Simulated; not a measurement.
Relaxation of CH$_{2}$OS$_{2}$ (6 atoms, charge 0, multiplicity 1), to a largest force component of 0.015 eV/Å in at most 40 steps.

The calculation used an electronic-structure code, RKS PBE0-D4/def2-SVP.

```xyz
6
Properties=species:S:1:pos:R:3:forces:R:3
O -0.594 1.013 -1.208 -1.87 -1.00 -0.37
S 0.765 1.007 -0.340 1.40 -0.25 1.09
C 1.542 2.384 -0.977 -1.43 0.28 -1.14
S 0.881 3.308 -2.157 0.42 0.01 0.26
H -1.137 0.231 -0.913 0.79 1.03 -0.35
H 2.504 2.593 -0.536 0.69 -0.08 0.51
```

Where does it end, and by what steps?

The run converged. After 31 steps the energy has fallen by 0.519 eV; H5 moved furthest, 1.29 Å.

| step | energy less start (eV) | largest force component (eV/Å) | accepted |
| --- | --- | --- | --- |
| 0 | 0.0000 | 1.873 | yes |
| 2 | -0.1112 | 0.151 | yes |
| 4 | -0.0838 | 0.617 | no |
| 6 | -0.1131 | 0.049 | yes |
| 8 | -0.1134 | 0.017 | yes |
| 10 | -0.1149 | 0.511 | yes |
| 12 | -0.1785 | 0.403 | yes |
| 14 | -0.1604 | 0.662 | no |
| 16 | -0.2468 | 0.498 | yes |
| 18 | -0.3033 | 0.195 | yes |
| 20 | -0.2968 | 2.054 | no |
| 22 | -0.3378 | 0.843 | yes |
| 24 | -0.4144 | 0.212 | yes |
| 26 | -0.4728 | 1.255 | yes |
| 28 | -0.5170 | 0.258 | yes |
| 30 | -0.5188 | 0.028 | yes |
| 31 | -0.5189 | 0.009 | yes |

```xyz
6
Properties=species:S:1:pos:R:3
O -0.630 0.668 -0.718
S 0.760 1.036 0.046
C 1.413 2.225 -0.975
S 0.684 2.748 -2.346
H -0.645 1.255 -1.527
H 2.380 2.603 -0.609
```

The run took 70 s on 1 thread of Arm Neoverse V2 (shared host), peak memory 0.25 GiB.
